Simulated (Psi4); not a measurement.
# C3H3N (E-propargylimine) at HF/pcseg-1 (sweep point 2)

Aim: the vertical electron affinity of C3H3N (E-propargylimine) at HF/pcseg-1 (sweep point 2), from 2 runs. The job is set up through a Python script.

The calculation is run with Psi4 1.11.

## (1) The structure to begin with

C3H3N has 7 atoms, charge 0, and is taken as a singlet. SMILES: `[H]/N=C/C#C`. The shape is that of a PBE0-D4/def2-TZVP optimisation.

Bond lengths: N2–C3 1.269 Å, C3–C4 1.429 Å, C4–C5 1.201 Å, H1–N2 1.019 Å, C3–H6 1.096 Å, C5–H7 1.065 Å. Angles: N2–C3–C4 121.8°, C3–C4–C5 176.6°, N2–C3–H6 123.7°, C4–C3–H6 114.5°, H1–N2–C3 110.0°, C4–C5–H7 178.7°.

## (2) The energy at HF/pcseg-1 (sweep point 2)

Input file calc.py:

```python
import psi4

psi4.set_memory(1600000000)
psi4.set_num_threads(1)
psi4.core.set_output_file('c3h3n.out', False)

mol = psi4.geometry("""
0 1
H      0.841710    -2.014980     1.203370
N      0.102900    -1.529480     0.695820
C      0.496610    -0.371020     0.360310
C     -0.343680     0.528040    -0.365300
C     -0.996310     1.332180    -0.974190
H      1.491240     0.025700     0.594490
H     -1.592480     2.029580    -1.514510
symmetry c1
""")

psi4.set_options(dict(basis='pcseg-1', puream=True, scf_type='pk'))

e = psi4.energy('scf', molecule=mol)
print('E =', round(e, 9))
```

On the command line:

```
python calc.py
```

c3h3n.out:

```text
[...]
  Running in c1 symmetry.
[...]
  Nuclear repulsion =   90.453680095321630
[...]
  Multiplicity = 1
[...]
  Nalpha       = 14
  Nbeta        = 14
[...]
    Number of basis functions: 71
[...]
   @RHF iter   1:  -169.56952364955077   -1.00476e+00   5.49365e-03 ADIIS/DIIS
[...]
   @RHF iter  10:  -169.65929947085783   -5.56477e-08   8.02992e-07 DIIS
[...]
    Orbital Energies [Eh]
    ---------------------
    Doubly Occupied:
       1A    -15.565962     2A    -11.308186     3A    -11.247695
       4A    -11.241205     5A     -1.240436     6A     -1.056022
       7A     -0.901536     8A     -0.735962     9A     -0.714516
      10A     -0.654436    11A     -0.506706    12A     -0.455415
      13A     -0.415578    14A     -0.390961
[...]
  @RHF Final Energy:  -169.65929947085783
   => Energetics <=
    Nuclear Repulsion Energy =             90.4536800953216300
    One-Electron Energy =                -407.3567501302159144
    Two-Electron Energy =                 147.2437705640364811
    Total Energy =                       -169.6592994708578317
[...]
 Multipole Moments:
 ------------------------------------------------------------------------------------
     Multipole            Electronic (a.u.)      Nuclear  (a.u.)        Total (a.u.)
 ------------------------------------------------------------------------------------
 L = 1.  Multiply by 2.5417464519 to convert [e a0] to [Debye]
 Dipole X            :         -0.4160985            1.1142031            0.6981046
 Dipole Y            :          0.3170952            0.2280022            0.5450974
 Dipole Z            :         -0.3044830            0.3547933            0.0503102
 Magnitude           :                                                    0.8871372
[...]
```

Standard output:

```text
E = -169.659299471
```

Wall time 3.9 s (1 thread of Intel Xeon at 2.70GHz, shared host); peak memory 0.23 GiB.

## (3) The doublet anion, same level

Input file job.py:

```python
import psi4

psi4.set_memory(1600000000)
psi4.set_num_threads(1)
psi4.core.set_output_file('c3h3n.out', False)

geom = psi4.geometry("""
-1 2
H      0.841710    -2.014980     1.203370
N      0.102900    -1.529480     0.695820
C      0.496610    -0.371020     0.360310
C     -0.343680     0.528040    -0.365300
C     -0.996310     1.332180    -0.974190
H      1.491240     0.025700     0.594490
H     -1.592480     2.029580    -1.514510
symmetry c1
""")

options = {'basis': 'pcseg-1', 'reference': 'uhf', 'puream': True, 'scf_type': 'pk', 'maxiter': 100}
psi4.set_options(options)

e, wfn = psi4.energy('hf', molecule=geom, return_wfn=True)
print('E =', round(e, 9))
for k, v in sorted(psi4.core.scalar_variables().items()):
    print(f'{k:45s} {v:18.10f}')
```

On the command line:

```
python job.py
```

c3h3n.out:

```text
[...]
  Running in c1 symmetry.
[...]
  Nuclear repulsion =   90.453680095321630
[...]
  Multiplicity = 2
[...]
  Nalpha       = 15
  Nbeta        = 14
[...]
    Number of basis functions: 71
[...]
   @UHF iter   1:  -169.41777786828112   -8.53016e-01   7.84210e-03 ADIIS/DIIS
[...]
   @UHF iter  15:  -169.60426517046110   -7.28973e-08   7.06378e-07 DIIS
[...]
   @S^2 Observed:                8.068847711E-01
[...]
    Orbital Energies [Eh]
    ---------------------
    Alpha Occupied:
       1A    -15.273812     2A    -11.011253     3A    -11.010213
       4A    -10.994643     5A     -0.979931     6A     -0.819948
       7A     -0.661390     8A     -0.506877     9A     -0.447797
      10A     -0.391931    11A     -0.310443    12A     -0.208859
      13A     -0.199824    14A     -0.183396    15A      0.015275
    Alpha Virtual:
      16A      0.322187    17A      0.340999    18A      0.397393
      19A      0.422588    20A      0.462816    21A      0.618392
      22A      0.649670    23A      0.730553    24A      0.779711
      25A      0.809820    26A      0.839719    27A      0.847693
[...]
  @UHF Final Energy:  -169.60426517046110
   => Energetics <=
    Nuclear Repulsion Energy =             90.4536800953216300
    One-Electron Energy =                -414.4744007194112214
    Two-Electron Energy =                 154.4164554536284584
    Total Energy =                       -169.6042651704611046
  UHF NO Occupations:
  HONO-2 :   13  A 1.9956832
  HONO-1 :   14  A 1.9800404
[...]
 Multipole Moments:
 ------------------------------------------------------------------------------------
     Multipole            Electronic (a.u.)      Nuclear  (a.u.)        Total (a.u.)
 ------------------------------------------------------------------------------------
 L = 1.  Multiply by 2.5417464519 to convert [e a0] to [Debye]
 Dipole X            :         -0.6386129            1.1142031            0.4755902
 Dipole Y            :          0.3175727            0.2280022            0.5455749
 Dipole Z            :         -0.3950259            0.3547933           -0.0402326
 Magnitude           :                                                    0.7248839
[...]
```

On the terminal:

```text
E = -169.60426517
CURRENT ENERGY                                   -169.6042651705
CURRENT REFERENCE ENERGY                         -169.6042651705
DD SOLVATION ENERGY                                 0.0000000000
HF KINETIC ENERGY                                 170.1963331969
HF POTENTIAL ENERGY                              -339.8005983673
HF TOTAL ENERGY                                  -169.6042651705
HF VIRIAL RATIO                                     1.9965212645
NUCLEAR REPULSION ENERGY                           90.4536800953
ONE-ELECTRON ENERGY                              -414.4744007194
PCM POLARIZATION ENERGY                             0.0000000000
PE ENERGY                                           0.0000000000
SCF ITERATION ENERGY                             -169.6042651705
SCF ITERATIONS                                     15.0000000000
SCF TOTAL ENERGY                                 -169.6042651705
TWO-ELECTRON ENERGY                               154.4164554536
```

Wall time 3.9 s (1 thread of Intel Xeon at 2.70GHz, shared host); peak memory 0.23 GiB.

## (4) Results

Level: HF/pcseg-1 (sweep point 2).

| quantity | value |
| --- | --- |
| singlet C3H3N: total energy | -169.65930 Eh |
| singlet C3H3N: dipole moment | 2.25 D |
| singlet C3H3N: HOMO energy | -10.64 eV |
| singlet C3H3N: LUMO energy | 2.54 eV |
| singlet C3H3N: HOMO–LUMO gap | 13.17 eV |
| doublet anion: total energy | -169.60427 Eh |
| doublet anion: HOMO energy (highest over α and β) | 0.42 eV |
| doublet anion: LUMO energy (lowest over α and β) | 8.77 eV |
| doublet anion: ⟨S²⟩ | 0.807 |
| vertical electron affinity (to the doublet anion) | -1.498 eV |

**Reading.** The anion lies 1.50 eV (144 kJ/mol) above the neutral: the electron isn't bound at this level, and such a value depends on the basis. Without diffuse functions anions come out too high. Hartree–Fock misses the correlation that binds many anions. The HOMO (doublet anion) lies at positive energy, 0.42 eV: the electron is unbound at this level or held by a compact basis; values depend on the basis.
